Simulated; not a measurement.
A run for the program: R-PBE0/def2-TZVPPD on CH3NO (SMILES NC=O) with ghost functions, monomers drawn apart or pushed together. Files ending in .json are basis or fitting sets from the Basis Set Exchange.

Input:
```yaml
crystal:
  periodic: [false, false, false]
  atoms:
    - {symbol: N, position_ang: [-0.60131411, 0.79765827, 5.06667827]}
    - {symbol: C, position_ang: [-0.04007154, -0.28210741, 5.65356656]}
    - {symbol: O, position_ang: [0.51187586, -1.19111022, 5.06700340]}
    - {symbol: H, position_ang: [-0.58137358, 0.89465847, 4.06169401]}
    - {symbol: H, position_ang: [-1.04111341, 1.51152085, 5.61962672]}
    - {symbol: H, position_ang: [-0.13082382, -0.26465072, 6.75406846]}
basis:
  gaussian:
    orbitals: def2-TZVPPD.json
    ghost_atoms:
      - {symbol: C, position_ang: [-0.04712003, 0.55655918, -0.60178301]}
      - {symbol: C, position_ang: [0.31038455, -0.19620092, 0.26016653]}
      - {symbol: H, position_ang: [-0.35388448, 1.20804615, -1.38341801]}
      - {symbol: H, position_ang: [0.60596973, -0.83132838, 1.06888205]}
hamiltonian:
  xc: {name: PBE0}
scf: {lower_state_search: off}
```

The head of its log:

```
WARN dft: RAYON_NUM_THREADS=1 ignored (pool sized by the plan → 1); use --threads N
Functional definition: PBE0
these checks for a lower state are left out or cut short: stability, starts, cluster_reference, orbital_swaps, neighbouring_geometries, increment
integrals: 0.15 GiB planned
1130 factors; their error is unknown
mean field: 1.39 GiB planned
mean field evaluation 1: about -4614.0157 eV, gradient 5.8e1 eV
mean field evaluation 2: about -4605.3255 eV, gradient 8.8e1 eV
```

Problem. What total energy does the run end on?

Solution. -169.7804 hartree.
